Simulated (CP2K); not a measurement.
# PH2 (SMILES [PH2]) at UBLYP-D3(BJ)/DZVP-MOLOPT-SR-GTH (core potential)

Aim: the vertical doublet–quartet gap of PH2 at UBLYP-D3(BJ)/DZVP-MOLOPT-SR-GTH (core potential), from 2 runs. 

The calculation is run with CP2K 2026.2.

1 further run of the same task is left out (set aside as unsound or not needed).

## Step 1: The system as given

PH2 has 3 atoms, charge 0, and is taken as a doublet. As SMILES, `[PH2]`. Geometry: relaxed at PBE0-D4/def2-TZVP.

Bond lengths: P1–H2 1.424 Å, P1–H3 1.424 Å. Angles: H2–P1–H3 91.5°.

## Step 2: A single-point energy at UBLYP-D3(BJ)/DZVP-MOLOPT-SR-GTH (core potential)

File qs.inp:

```
&GLOBAL
   PROJECT_NAME qs
   RUN_TYPE ENERGY
   PRINT_LEVEL MEDIUM
&END

&FORCE_EVAL
   METHOD QUICKSTEP
   &DFT
      BASIS_SET_FILE_NAME BASIS_MOLOPT
      POTENTIAL_FILE_NAME GTH_POTENTIALS
      MULTIPLICITY 2
      LSD T
      # Quickstep
      &QS
         METHOD GPW
         EPS_DEFAULT 1.0E-10
      &END
      # plane-wave cutoff in Ry
      &MGRID
         CUTOFF 400
         REL_CUTOFF 50
         NGRIDS 4
      &END
      &POISSON
         PERIODIC NONE
         POISSON_SOLVER MULTIPOLE
      &END
      # self-consistent field
      &SCF
         SCF_GUESS ATOMIC
         EPS_SCF 1.0E-06
         MAX_SCF 50
         &OT
            MINIMIZER DIIS
            PRECONDITIONER FULL_SINGLE_INVERSE
         &END
         &OUTER_SCF
            EPS_SCF 1.0E-06
            MAX_SCF 10
         &END
      &END
      # functional
      &XC
         &XC_FUNCTIONAL BLYP
         &END
         &VDW_POTENTIAL
            POTENTIAL_TYPE PAIR_POTENTIAL
            &PAIR_POTENTIAL
               TYPE DFTD3(BJ)
               PARAMETER_FILE_NAME dftd3.dat
               REFERENCE_FUNCTIONAL BLYP
               R_CUTOFF 15
            &END
         &END
      &END
      # extra output
      &PRINT
         &MOMENTS
            PERIODIC F
            REFERENCE COM
            MAX_MOMENT 1
         &END
         &MO_CUBES
            NLUMO 1
            NHOMO -1
            WRITE_CUBE F
         &END
         &HIRSHFELD OFF
         &END
      &END
   &END
   &SUBSYS
      # box in angstrom
      &CELL
         ABC 8.2 8.8 7.7
         PERIODIC NONE
      &END
      &COORD
         P      0.525730    -0.309370     0.258210
         H      0.114640     1.051490     0.176750
         H     -0.640370    -0.742120    -0.434970
      &END
      &TOPOLOGY
         &CENTER_COORDINATES
         &END
      &END
      &KIND P
         BASIS_SET DZVP-MOLOPT-SR-GTH-q5
         POTENTIAL GTH-BLYP-q5
      &END
      &KIND H
         BASIS_SET DZVP-MOLOPT-SR-GTH-q1
         POTENTIAL GTH-BLYP-q1
      &END
   &END
&END
```

The run is started by

```
$ OMP_NUM_THREADS=1 cp2k.psmp -i qs.inp -o qs.out
```

The log of the run:

```text
CP2K| version string:                                       CP2K version 2026.2
[...]
 GLOBAL| Method name                                                        CP2K
[...]
 GLOBAL| Run type                                                         ENERGY
[...]
 DFT| Spin unrestricted (spin-polarized) Kohn-Sham calculation               UKS
 DFT| Multiplicity                                                             2
[...]
 DFT| Charge                                                                   0
[...]
 FUNCTIONAL| BECKE88:
 FUNCTIONAL| LYP:
[...]
 QS| Method:                                                                 GPW
[...]
 QS| Density cutoff [a.u.]:                                                200.0
[...]
 QS| Relative density cutoff [a.u.]:                                        25.0
[...]
                             - Atoms:                                          3
[...]
                             - Spherical basis functions:                     23
[...]
 Number of electrons:                                                          4
[...]
     1 OT DIIS     0.80E-01    0.7     0.17784313        -6.9087908134 -6.91E+00
[...]
    33 OT DIIS     0.80E-01    0.8     0.00000081        -7.6784807127 -4.20E-11
  *** SCF run converged in    33 steps ***
[...]
  Overlap energy of the core charge distribution:               0.00000005183424
  Self energy of the core charge distribution:                -19.22180790459216
  Core Hamiltonian energy:                                      4.49426764584891
  Hartree energy:                                               9.34810933486923
  Exchange-correlation energy:                                 -2.29712628288715
  Dispersion energy:                                           -0.00192355774672
  Total energy:                                                -7.67848071267366
[...]
                     Mulliken Population Analysis
 #  Atom  Element  Kind  Atomic population (alpha,beta) Net charge  Spin moment
       1     P        1         3.051525     2.041354    -0.092878     1.010171
       2     H        2         0.474400     0.479432     0.046167    -0.005032
       3     H        2         0.474075     0.479214     0.046711    -0.005139
 # Total charge and spin        4.000000     3.000000     0.000000     1.000000
[...]
  Dipole moment [Debye]
    X= -0.5687001E+00 Y=  0.3288148E+00 Z= -0.2809512E+00  Total=      0.7144737
[...]
 HOMO - LUMO gap [eV] :    3.074780
 ENERGY| Total FORCE_EVAL ( QS ) energy [hartree]             -7.678480712673657
[...]
```

Run time: 26 s. Hardware: 1 thread of Arm Neoverse V2, shared host; peak memory 0.64 GiB.

## Step 3: The quartet at the same level

File mol.inp:

```
&GLOBAL
   PROJECT_NAME mol
   RUN_TYPE ENERGY
   PRINT_LEVEL MEDIUM
&END GLOBAL
&FORCE_EVAL
   METHOD QUICKSTEP
   &DFT
      BASIS_SET_FILE_NAME BASIS_MOLOPT
      POTENTIAL_FILE_NAME GTH_POTENTIALS
      MULTIPLICITY 4
      UNRESTRICTED_KOHN_SHAM T
      # Quickstep
      &QS
         METHOD GPW
         EPS_DEFAULT 1.0E-10
      &END QS
      # plane-wave cutoff in Ry
      &MGRID
         CUTOFF 400
         REL_CUTOFF 50
         NGRIDS 4
      &END MGRID
      # cluster boundary conditions
      &POISSON
         PERIODIC NONE
         POISSON_SOLVER MULTIPOLE
      &END POISSON
      # SCF settings
      &SCF
         SCF_GUESS ATOMIC
         EPS_SCF 1.0E-06
         MAX_SCF 30
         &OT
            MINIMIZER DIIS
            PRECONDITIONER FULL_ALL
         &END OT
         &OUTER_SCF
            EPS_SCF 1.0E-06
            MAX_SCF 5
         &END OUTER_SCF
      &END SCF
      &XC
         &XC_FUNCTIONAL BLYP
         &END XC_FUNCTIONAL
         &VDW_POTENTIAL
            POTENTIAL_TYPE PAIR_POTENTIAL
            &PAIR_POTENTIAL
               TYPE DFTD3(BJ)
               PARAMETER_FILE_NAME dftd3.dat
               REFERENCE_FUNCTIONAL BLYP
               R_CUTOFF 15
            &END PAIR_POTENTIAL
         &END VDW_POTENTIAL
      &END XC
      &PRINT
         &MOMENTS
            PERIODIC F
            REFERENCE COM
            MAX_MOMENT 1
         &END MOMENTS
         &MO_CUBES
            NLUMO 5
            NHOMO -1
            WRITE_CUBE F
         &END MO_CUBES
         &HIRSHFELD OFF
         &END HIRSHFELD
      &END PRINT
   &END DFT
   # structure
   &SUBSYS
      &CELL
         ABC 8.2 8.8 7.7
         PERIODIC NONE
      &END CELL
      &COORD
         UNIT bohr
         P      0.9934857    -0.5846246     0.4879462
         H      0.2166382     1.9870281     0.3340091
         H     -1.2101239    -1.4024036    -0.8219742
      &END COORD
      &TOPOLOGY
         &CENTER_COORDINATES
         &END CENTER_COORDINATES
      &END TOPOLOGY
      &KIND P
         BASIS_SET DZVP-MOLOPT-SR-GTH-q5
         POTENTIAL GTH-BLYP-q5
      &END KIND
      &KIND H
         BASIS_SET DZVP-MOLOPT-SR-GTH-q1
         POTENTIAL GTH-BLYP-q1
      &END KIND
   &END SUBSYS
&END FORCE_EVAL
```

The run is started by

```
$ OMP_NUM_THREADS=1 cp2k.psmp mol.inp > mol.out
```

The log of the run:

```text
CP2K| version string:                                       CP2K version 2026.2
[...]
 GLOBAL| Method name                                                        CP2K
[...]
 GLOBAL| Run type                                                         ENERGY
[...]
 DFT| Spin unrestricted (spin-polarized) Kohn-Sham calculation               UKS
 DFT| Multiplicity                                                             4
[...]
 DFT| Charge                                                                   0
[...]
 FUNCTIONAL| BECKE88:
 FUNCTIONAL| LYP:
[...]
 QS| Method:                                                                 GPW
[...]
 QS| Density cutoff [a.u.]:                                                200.0
[...]
 QS| Relative density cutoff [a.u.]:                                        25.0
[...]
                             - Atoms:                                          3
[...]
                             - Spherical basis functions:                     23
[...]
 Number of electrons:                                                          5
[...]
     1 OT DIIS     0.15E+00    0.8     0.18358504        -6.7607392334 -6.76E+00
[...]
     7 OT DIIS     0.15E+00    0.8     0.00000047        -7.4339982126 -6.80E-11
  *** SCF run converged in     7 steps ***
[...]
  Overlap energy of the core charge distribution:               0.00000005183425
  Self energy of the core charge distribution:                -19.22180790459216
  Core Hamiltonian energy:                                      4.79447000411919
  Hartree energy:                                               9.35299533333480
  Exchange-correlation energy:                                 -2.35773213955837
  Dispersion energy:                                           -0.00192355774660
  Total energy:                                                -7.43399821260889
[...]
                     Mulliken Population Analysis
 #  Atom  Element  Kind  Atomic population (alpha,beta) Net charge  Spin moment
       1     P        1         3.732444     1.275656    -0.008099     2.456788
       2     H        2         0.633673     0.362160     0.004167     0.271513
       3     H        2         0.633884     0.362184     0.003932     0.271699
 # Total charge and spin        5.000000     2.000000     0.000000     3.000000
[...]
  Dipole moment [Debye]
    X= -0.2817934E+00 Y=  0.1650419E+00 Z= -0.1392970E+00  Total=      0.3550352
[...]
 HOMO - LUMO gap [eV] :    2.594098
 ENERGY| Total FORCE_EVAL ( QS ) energy [hartree]             -7.433998212608894
[...]
```

Run time: 30 s. Hardware: 1 thread of Arm Neoverse V2, shared host; peak memory 0.64 GiB.

## Step 4: Summary of results

Level: UBLYP-D3(BJ)/DZVP-MOLOPT-SR-GTH (core potential).

```
                                        quantity         value
                           doublet: total energy   -7.67848 Eh
                          doublet: dipole moment        0.71 D
     doublet: HOMO energy (highest over α and β)      -5.63 eV
      doublet: LUMO energy (lowest over α and β)      -3.88 eV
                      doublet: dispersion energy  -5.05 kJ/mol
                                   doublet: ⟨S²⟩         0.755
                           quartet: total energy   -7.43400 Eh
                          quartet: dipole moment        0.36 D
     quartet: HOMO energy (highest over α and β)      -0.32 eV
                      quartet: dispersion energy  -5.05 kJ/mol
                                   quartet: ⟨S²⟩         3.753
vertical energy of the quartet above the doublet      6.653 eV
```

In words: At this shape the quartet lies 6.65 eV (642 kJ/mol) above the doublet.
